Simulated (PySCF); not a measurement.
Homolysis of single bonds, series formyl-X. All species are isolated molecules in the gas phase. One relaxed conformer stands for each flexible species; it need not be the lowest. Strings in code marks are SMILES.

These are PBE-D3(BJ)/def2-TZVP // PBE0-D3(BJ)/def2-TZVP (PySCF 2.14.0) values and carry that method's errors. 

```json
[
 {"species": "whole molecule (`C(C)=O`)", "dipole moment (D)": "2.65", "highest occupied spin orbital (eV)": "–"},
 {"species": "radical fragment (`[CH3]`)", "dipole moment (D)": "0.00", "highest occupied spin orbital (eV)": "-5.38"},
 {"species": "radical fragment (`C[CH2]`)", "dipole moment (D)": "0.35", "highest occupied spin orbital (eV)": "-4.54"},
 {"species": "whole molecule (`CC(C)C=O` (C–C–C–O torsion 119°))", "dipole moment (D)": "–", "highest occupied spin orbital (eV)": "–"},
 {"species": "radical fragment (`[CH](C)C`)", "dipole moment (D)": "0.23", "highest occupied spin orbital (eV)": "-4.02"},
 {"species": "whole molecule (`OC=O` (O–C–O–H torsion 0°))", "dipole moment (D)": "–", "highest occupied spin orbital (eV)": "–"},
 {"species": "radical fragment (`[O]C=O`)", "dipole moment (D)": "1.47", "highest occupied spin orbital (eV)": "-7.78"},
 {"species": "whole molecule (`O=CN`)", "dipole moment (D)": "3.83", "highest occupied spin orbital (eV)": "–"},
 {"species": "radical fragment (`[NH2]`)", "dipole moment (D)": "1.91", "highest occupied spin orbital (eV)": "-7.06"},
 {"species": "whole molecule (`CN(C)C=O` (C–N–C–O torsion 0°))", "dipole moment (D)": "–", "highest occupied spin orbital (eV)": "–"},
 {"species": "radical fragment (`[N](C)C`)", "dipole moment (D)": "1.71", "highest occupied spin orbital (eV)": "-5.53"},
 {"species": "whole molecule (`C#CC=O`)", "dipole moment (D)": "2.80", "highest occupied spin orbital (eV)": "–"}
]
```
